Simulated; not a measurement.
Z-matrix (Å, degrees):
```
C
H 1 1.0888
H 1 1.0900 2 108.51
C 1 1.5431 2 117.86 3 127.89
H 4 1.0888 1 117.86 2 -99.54
H 4 1.0900 5 108.51 1 -127.89
C 1 1.5431 2 117.86 3 -127.89
H 7 1.0888 1 117.86 2 99.54
H 7 1.0900 8 108.51 1 127.89
C 7 1.5431 8 117.86 9 127.89
H 10 1.0888 7 117.86 8 -99.55
H 10 1.0900 11 108.51 4 127.89
```
Charge 0, spin multiplicity 1.

All values below come from frozen-core CCSD(T)/cc-pVTZ // CAM-B3LYP-D3(BJ)/def2-TZVP.

```yaml
HF energy: -156.15036 Ha
MP2 correlation energy: -0.69174 Ha
```

Estimate the CCSD correlation energy, the (T) correction, the total energy and the T1 diagnostic.


```json
{
 "CCSD correlation energy": "-0.73322 Ha",
 "(T) correction": "-0.02966 Ha",
 "CCSD(T) total energy": "-156.91324 Ha",
 "T1 diagnostic": "0.008"
}
```
